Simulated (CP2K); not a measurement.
# BH3 (borane): MP2/pcSseg-1 (lebedev grid 110, ngrids 5, radial grid 100)

What is the energy difference between two shapes of BH3 (borane) at MP2/pcSseg-1 (lebedev grid 110, ngrids 5, radial grid 100)? 

The results are computed with CP2K 2026.2.

2 further runs of the same task are left out: 2 set aside as unsound or not needed.

### 1 The system as given

BH3 has 4 atoms, charge 0, and is taken as a singlet. As SMILES, `B`. The coordinates come from a PBE0-D4/def2-TZVP relaxation.

Bond lengths: B1–H2 1.193 Å, B1–H3 1.193 Å, B1–H4 1.193 Å. Angles: H2–B1–H3 120.0°, H2–B1–H4 120.0°, H3–B1–H4 120.0°.

### 2 A single-point energy at MP2/pcSseg-1 (lebedev grid 110, ngrids 5, radial grid 100)

File calc.inp:

```
&FORCE_EVAL
  METHOD QS
  &DFT
    BASIS_SET_FILE_NAME ./pcsseg_1.basis
    POTENTIAL_FILE_NAME POTENTIAL
    CHARGE 0
    MULTIPLICITY 1
    # Quickstep
    &QS
      METHOD GAPW
      EPS_DEFAULT 1.0E-10
    &END QS
    &MGRID
      CUTOFF 280
      REL_CUTOFF 50
      NGRIDS 5
    &END MGRID
    # no periodic images
    &POISSON
      PERIODIC NONE
      POISSON_SOLVER MT
      &MT
        ALPHA 7
        REL_CUTOFF 1.5
      &END MT
    &END POISSON
    # self-consistent field
    &SCF
      SCF_GUESS ATOMIC
      EPS_SCF 1.0E-06
      MAX_SCF 80
      ADDED_MOS 3
      &DIAGONALIZATION
        ALGORITHM STANDARD
      &END DIAGONALIZATION
      &MIXING
        METHOD DIRECT_P_MIXING
        ALPHA 0.4
      &END MIXING
    &END SCF
    &XC
      &XC_FUNCTIONAL NONE
      &END XC_FUNCTIONAL
      # exact exchange
      &HF
        FRACTION 1
        &SCREENING
          EPS_SCHWARZ 1.0E-09
          SCREEN_ON_INITIAL_P F
        &END SCREENING
        &INTERACTION_POTENTIAL
          POTENTIAL_TYPE COULOMB
        &END INTERACTION_POTENTIAL
        &MEMORY
          MAX_MEMORY 1050
        &END MEMORY
      &END HF
      # correlation from orbitals
      &WF_CORRELATION
        &MP2
          METHOD DIRECT_CANONICAL
        &END MP2
        MEMORY 900
      &END WF_CORRELATION
    &END XC
    &PRINT
      &MOMENTS
        PERIODIC F
        REFERENCE COM
        MAX_MOMENT 1
      &END MOMENTS
      &MO ON
        ENERGIES T
        OCCUPATION_NUMBERS T
        NDIGITS 6
        &EACH
          QS_SCF 0
        &END EACH
        ADD_LAST NUMERIC
      &END MO
      &HIRSHFELD OFF
      &END HIRSHFELD
    &END PRINT
  &END DFT
  &SUBSYS
    &CELL
      ABC [angstrom] 9.6 9.9 9.2
      PERIODIC NONE
    &END CELL
    &COORD
      UNIT bohr
      B      0.0262672    -0.0285349    -0.0096376
      H      1.8560890     0.7213085     1.0748762
      H     -0.5219424    -2.2143811     0.0812582
      H     -1.2555340     1.4076570    -1.1846693
    &END COORD
    &TOPOLOGY
      &CENTER_COORDINATES
      &END CENTER_COORDINATES
    &END TOPOLOGY
    &KIND B
      BASIS_SET pcSseg-1
      POTENTIAL ALL
      LEBEDEV_GRID 110
      RADIAL_GRID 100
    &END KIND
    &KIND H
      BASIS_SET pcSseg-1
      POTENTIAL ALL
      LEBEDEV_GRID 110
      RADIAL_GRID 100
    &END KIND
  &END SUBSYS
&END FORCE_EVAL

&GLOBAL
  PROJECT calc
  RUN_TYPE ENERGY
  PRINT_LEVEL MEDIUM
&END GLOBAL
```

Started as:

```bash
OMP_NUM_THREADS=1 cp2k.psmp calc.inp > calc.out
```

Log:

```text
CP2K| version string:                                       CP2K version 2026.2
[...]
 GLOBAL| Method name                                                        CP2K
[...]
 GLOBAL| Run type                                                         ENERGY
[...]
 DFT| Spin restricted Kohn-Sham (RKS) calculation                            RKS
 DFT| Multiplicity                                                             1
[...]
 DFT| Charge                                                                   0
[...]
 QS| Method:                                                                GAPW
[...]
 QS| Density cutoff [a.u.]:                                                140.0
[...]
 QS| Relative density cutoff [a.u.]:                                        25.0
[...]
                             - Atoms:                                          4
[...]
                             - Spherical basis functions:                     32
[...]
 Number of electrons:                                                          8
[...]
     1 P_Mix/Diag. 0.40E+00    0.6     0.45491542       -26.3039991055 -2.63E+01
[...]
    12 DIIS/Diag.  0.18E-06    0.2     0.00000054       -26.3849565468 -9.87E-12
  *** SCF run converged in    12 steps ***
[...]
  Overlap energy of the core charge distribution:               0.00001566626713
  Self energy of the core charge distribution:                -20.48375968541510
  Core Hamiltonian energy:                                     -5.03640629204806
  Hartree energy:                                               9.60781095942750
  Exchange-correlation energy:                                  0.00000000000000
  Hartree-Fock Exchange energy:                                -4.92100188614289
[...]
                     Mulliken Population Analysis
 #  Atom  Element  Kind  Atomic population                           Net charge
       1     B        1          4.782549                              0.217451
       2     H        2          1.072495                             -0.072495
       3     H        2          1.072469                             -0.072469
       4     H        2          1.072487                             -0.072487
 # Total charge                              8.000000                 -0.000000
[...]
  Dipole moment [Debye]
    X=  0.5206820E-04 Y= -0.5944858E-04 Z= -0.2109730E-03  Total=      0.0002253
[...]
 ENERGY| Total FORCE_EVAL ( QS ) energy [hartree]            -26.483133897261872
[...]
```

It took 3.3 s on 1 thread of Arm Neoverse V2, shared host; peak memory 0.51 GiB.

### 3 The distorted shape, same level

File qs.inp:

```
&GLOBAL
    PROJECT_NAME qs
    RUN_TYPE ENERGY
    PRINT_LEVEL MEDIUM
&END

&FORCE_EVAL
    METHOD QS
    &DFT
        BASIS_SET_FILE_NAME ./pcsseg_1.basis
        POTENTIAL_FILE_NAME POTENTIAL
        CHARGE 0
        MULTIPLICITY 1
        &QS
            METHOD GAPW
            EPS_DEFAULT 1.0E-10
        &END
        &MGRID
            CUTOFF 280
            REL_CUTOFF 50
            NGRIDS 5
        &END
        ! isolated system
        &POISSON
            PERIODIC NONE
            POISSON_SOLVER MT
            &MT
                ALPHA 7
                REL_CUTOFF 1.5
            &END
        &END
        ! SCF settings
        &SCF
            SCF_GUESS ATOMIC
            EPS_SCF 1.0E-06
            MAX_SCF 80
            ADDED_MOS 3
            &DIAGONALIZATION
                ALGORITHM STANDARD
            &END
            &MIXING
                METHOD DIRECT_P_MIXING
                ALPHA 0.4
            &END
        &END
        ! exchange and correlation
        &XC
            &XC_FUNCTIONAL NONE
            &END
            ! exact exchange
            &HF
                FRACTION 1
                &SCREENING
                    EPS_SCHWARZ 1.0E-09
                    SCREEN_ON_INITIAL_P F
                &END
                &INTERACTION_POTENTIAL
                    POTENTIAL_TYPE COULOMB
                &END
                &MEMORY
                    MAX_MEMORY 1050
                &END
            &END
            &WF_CORRELATION
                &MP2
                    METHOD DIRECT_CANONICAL
                &END
                MEMORY 900
            &END
        &END
        &PRINT
            &MOMENTS
                PERIODIC F
                REFERENCE COM
                MAX_MOMENT 1
            &END
            &MO ON
                ENERGIES T
                OCCUPATION_NUMBERS T
                NDIGITS 6
                &EACH
                    QS_SCF 0
                &END
                ADD_LAST NUMERIC
            &END
            &HIRSHFELD OFF
            &END
        &END
    &END
    &SUBSYS
        &CELL
            ABC [angstrom] 9.7 9.9 9.2
            PERIODIC NONE
        &END
        &COORD
            UNIT bohr
            B      0.0192601    -0.0574515    -0.0490176
            H      1.9324491     0.8195175     1.0511923
            H     -0.5237433    -2.1421992     0.0262124
            H     -1.2730216     1.3717371    -1.2031886
        &END
        &TOPOLOGY
            &CENTER_COORDINATES
            &END
        &END
        &KIND B
            BASIS_SET pcSseg-1
            POTENTIAL ALL
            LEBEDEV_GRID 110
            RADIAL_GRID 100
        &END
        &KIND H
            BASIS_SET pcSseg-1
            POTENTIAL ALL
            LEBEDEV_GRID 110
            RADIAL_GRID 100
        &END
    &END
&END
```

Started as:

```bash
OMP_NUM_THREADS=1 cp2k.psmp qs.inp > qs.out
```

Log:

```text
CP2K| version string:                                       CP2K version 2026.2
[...]
 GLOBAL| Method name                                                        CP2K
[...]
 GLOBAL| Run type                                                         ENERGY
[...]
 DFT| Spin restricted Kohn-Sham (RKS) calculation                            RKS
 DFT| Multiplicity                                                             1
[...]
 DFT| Charge                                                                   0
[...]
 QS| Method:                                                                GAPW
[...]
 QS| Density cutoff [a.u.]:                                                140.0
[...]
 QS| Relative density cutoff [a.u.]:                                        25.0
[...]
                             - Atoms:                                          4
[...]
                             - Spherical basis functions:                     32
[...]
 Number of electrons:                                                          8
[...]
     1 P_Mix/Diag. 0.40E+00    0.6     0.45344306       -26.3013272796 -2.63E+01
[...]
    12 DIIS/Diag.  0.36E-06    0.2     0.00000075       -26.3817013175 -1.56E-11
  *** SCF run converged in    12 steps ***
[...]
  Overlap energy of the core charge distribution:               0.00002210612105
  Self energy of the core charge distribution:                -20.48375968541510
  Core Hamiltonian energy:                                     -5.03604634122938
  Hartree energy:                                               9.60915230166246
  Exchange-correlation energy:                                  0.00000000000000
  Hartree-Fock Exchange energy:                                -4.92023349960413
[...]
                     Mulliken Population Analysis
 #  Atom  Element  Kind  Atomic population                           Net charge
       1     B        1          4.781549                              0.218451
       2     H        2          1.077515                             -0.077515
       3     H        2          1.067480                             -0.067480
       4     H        2          1.073457                             -0.073457
 # Total charge                              8.000000                  0.000000
[...]
  Dipole moment [Debye]
    X= -0.8670848E-01 Y= -0.1301433E+00 Z= -0.3835651E-01  Total=      0.1610182
[...]
 ENERGY| Total FORCE_EVAL ( QS ) energy [hartree]            -26.479907905722442
[...]
```

Wall time 3.3 s (1 thread of Arm Neoverse V2, shared host); peak memory 0.51 GiB.

### 4 Results

At MP2/pcSseg-1 (lebedev grid 110, ngrids 5, radial grid 100):

| quantity | value |
| --- | --- |
| first shape: total energy | -26.48313 Eh |
| first shape: dipole moment (of the density that the program reports) | 0.00 D |
| first shape: HOMO energy (Hartree–Fock orbitals) | -13.55 eV |
| first shape: LUMO energy (Hartree–Fock orbitals) | 1.68 eV |
| first shape: HOMO–LUMO gap (Hartree–Fock orbitals) | 15.23 eV |
| first shape: correlation energy | -98.2 mEh |
| distorted shape: total energy | -26.47991 Eh |
| distorted shape: dipole moment (of the density that the program reports) | 0.16 D |
| distorted shape: HOMO energy (Hartree–Fock orbitals) | -13.24 eV |
| distorted shape: LUMO energy (Hartree–Fock orbitals) | 1.68 eV |
| distorted shape: HOMO–LUMO gap (Hartree–Fock orbitals) | 14.92 eV |
| distorted shape: correlation energy | -98.2 mEh |
| energy change with the atoms displaced | 0.088 eV |

In words: With the atoms displaced the energy rises by 0.09 eV (2.0 kcal/mol). The first shape isn't relaxed at this level, so the change isn't measured from a minimum.
